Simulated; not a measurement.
Two isomers of C5H8: A = `C1C[C@H]2C[C@@H]12`, B = `CC#CCC`.

Computed with an electronic-structure code on PBE0-D4/def2-TZVP structures; ΔE is electronic, products minus reactants. CCSD(T)/CBS adds triple-zeta CCSD(T) − MP2 to the extrapolated MP2 energy (def2 sets, frozen cores). Functionals use def2-TZVPP.

Which isomer does CCSD(T)/CBS put lower? Give the gap. (Estimate.)

The program gave: B, by 5.9 kcal/mol.

Give E(B) − E(A) in kcal/mol with PBE-D4, MP2/def2-TZVPP, CCSD(T)/def2-SVP, r2SCAN-D4, BLYP-D4, LDA (SPW92), PBE0-D4. (An estimate is asked.)

The program gave: PBE-D4 -2.1, MP2/def2-TZVPP -4.2, CCSD(T)/def2-SVP -4.5, r2SCAN-D4 -3.8, BLYP-D4 -12.9, LDA (SPW92) 5.6, PBE0-D4 0.7. The order is the other way round with LDA (SPW92), PBE0-D4.

Does the order hold for the free energy at 298.15 K (harmonic terms from PBE0-D4)? (An estimate is asked.)

Computed: Yes: G(B) − G(A) = -10.7 kcal/mol. Modes under 60 cm⁻¹, often nearly free rotors, make the harmonic entropy too high.

Largest T1 diagnostic: 0.010.

From PBE to PBE0 (25 % exact exchange), in def2-TZVPP and without D4, E(B) − E(A) moves by +3.0 kcal/mol. The D4 term adds +1.7 kcal/mol with B3LYP and +0.8 kcal/mol with PBE0; it sums over pairs of atoms, weighted by their polarisabilities, and B3LYP, whose exchange is more repulsive, gets the larger term.

B3LYP here is the variant with VWN-RPA as its local correlation; programs differ in this.

Wall times of runs on species here (13 atoms): BLYP-D4/def2-TZVPP single point (2 runs), 1.8 to 2.3 s each; PBE0-D4/def2-TZVPP single point (2 runs), 2.1 to 4.5 s each; PBE0-D4/def2-TZVP relaxation (2 runs), 17 to 18 s each; PBE0-D4/def2-TZVP vibrational analysis (2 runs), 95 s to 2.7 min each. They ran on 4 threads of Arm Neoverse V1 or Intel Xeon Platinum 8488C. The hosts were shared, and the program was a development build.
